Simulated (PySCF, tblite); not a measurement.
aluminium trichloride and carbon monoxide

A gas-phase complex of aluminium trichloride and carbon monoxide; neutral, singlet. The structure comes from a short search (6 tight-binding starts) and was relaxed by PBE0-D3(BJ)/def2-SVPD; another way of binding may lie lower. Frequencies by PBE0-D3(BJ)/def2-SVPD show no clear imaginary mode.

Parts: 1 = aluminium trichloride ([Cl][Al]([Cl])[Cl]), atoms 1–4; 2 = carbon monoxide ([C-]#[O+]), atoms 5–6.

Coordinates in Å:
```
Cl1    -1.777    0.645    0.284
Al2     0.104   -0.033   -0.386
Cl3     1.837    0.892    0.384
Cl4     0.262   -2.009   -1.109
C5      0.095    0.970   -2.310
O6      0.100    1.485   -3.304
```

Contacts between parts, classed by geometry: Al2···C5 2.169 Å (bond).

The parts are joined by the bond Al2–C5, so these are energies of forming such bonds; deforming the relaxed parts to their shape in the adduct costs 3.0 kcal/mol, which the interaction energies leave out.

Interaction energies are complex less parts, with the parts frozen as they stand in it; counterpoise-corrected, in kcal/mol (PySCF).

Q: How strongly do the parts interact, level by level?

A: 
```
                 level  interaction  superposition error removed
wB97M-D3(BJ)/def2-SVPD       -15.09                        -1.18
 PBE0-D3(BJ)/def2-SVPD       -18.05                        -1.35
```

Q: What holds them together? Decompose the wB97M-D3(BJ)/def2-SVPD energy: frozen parts, their antisymmetrised product, then relaxation.

A: electrostatic -34.8, Pauli repulsion +50.9, orbital relaxation -30.4, dispersion correction -1.9 kcal/mol, which sum to the value before the counterpoise correction; the Pauli term holds the exchange-correlation of the frozen density too. Of the attraction, 52 % is electrostatic, 45 % is orbital relaxation, 3 % is dispersion correction.

The parts were also relaxed and run alone, at the levels used for the complex: shieldings by PBE0/pcSseg-2; core levels by delta-SCF with SCAN, pcX-2 on the ionised atom and pcseg-1 elsewhere, spin-free X2C (2p3/2 is the spin-free 2p value less a third of a first-order spin-orbit splitting).

Q: What does binding change?

A: 
```
                 property   alone  in the complex  change
   shielding of Al2 (ppm)   408.6           457.7   +49.1
    shielding of C5 (ppm)   -19.1             7.6   +26.7
Cl1 2p3/2 core level (eV)  206.54          206.06   -0.48
Al2 2p3/2 core level (eV)   83.02           82.49   -0.53
```

The 5 runs behind this took 8.4 min in all, one thread each of Intel Xeon Platinum 8488C on a shared host, launched as `OMP_NUM_THREADS=1 python cluster_run.py task.json out`.
